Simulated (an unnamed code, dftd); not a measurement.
Reaction: CHO2 (SMILES [O]C=O, doublet) → CHO2- (SMILES [O-]C=O) (an electron is taken up)
Each species at its own B3LYP-D3(BJ)/def2-TZVP minimum (unnamed code).

Quantity: adiabatic electron affinity (0 K, harmonic B3LYP-D3(BJ) zero-point energies), positive where energy is released, in eV. Open shells are spin-unrestricted; no spin-orbit coupling. Cores are frozen in correlated methods. No relativity. CBS(X,Y): correlation extrapolated as X^-3, Hartree-Fock from the larger set. A bracket is a step between two methods taken in the basis named. Double hybrids freeze cores in their MP2 part. def2-TZVPD holds few diffuse functions, which lowers the functionals' binding of the extra electron. The UHF reference of CHO2 ([O]C=O, doublet) is spin-contaminated (<S^2> up to 0.04 over the pure value in the sets run). The determinant of CHO2 ([O]C=O, doublet) is a saddle point of the SCF energy; a lower one exists, which strains HF and MP2.

| level | program | adiabatic electron affinity (eV) | difference against the last row |
|---|---|---|---|
| HF/aug-cc-pVDZ | unnamed code | 3.06 | -0.44 |
| PBE/def2-TZVPD | unnamed code | 3.04 | -0.46 |
| PBE0-D4/def2-TZVPD | unnamed code + dftd4 | 3.27 | -0.23 |
| PBE0/def2-TZVPD | unnamed code | 3.26 | -0.24 |
| r2SCANh/def2-TZVPD | unnamed code | 3.14 | -0.36 |
| B2PLYP-D4/def2-TZVPD | unnamed code + dftd4 | 3.47 | -0.03 |
| B2GP-PLYP-D3(BJ)/def2-TZVPD | unnamed code + dftd3 | 3.69 | 0.19 |
| MP2/aug-cc-pVQZ | unnamed code | 3.56 | 0.06 |
| CCSD(T)/aug-cc-pVDZ | unnamed code | 3.38 | -0.12 |
| CCSD(T)/aug-cc-pVQZ | unnamed code | 3.51 | 0.01 |
| CCSD(T)/CBS(aug-cc-pVTZ,aug-cc-pVQZ) | unnamed code | 3.55 | 0.05 |
| CCSDT(Q)/aug-cc-pVDZ | unnamed code | 3.33 | -0.17 |
| CCSD(T)/CBS(aug-cc-pVTZ,aug-cc-pVQZ) + [CCSDT(Q) - CCSD(T)]/aug-cc-pVDZ | unnamed code | 3.50 | 0.00 |
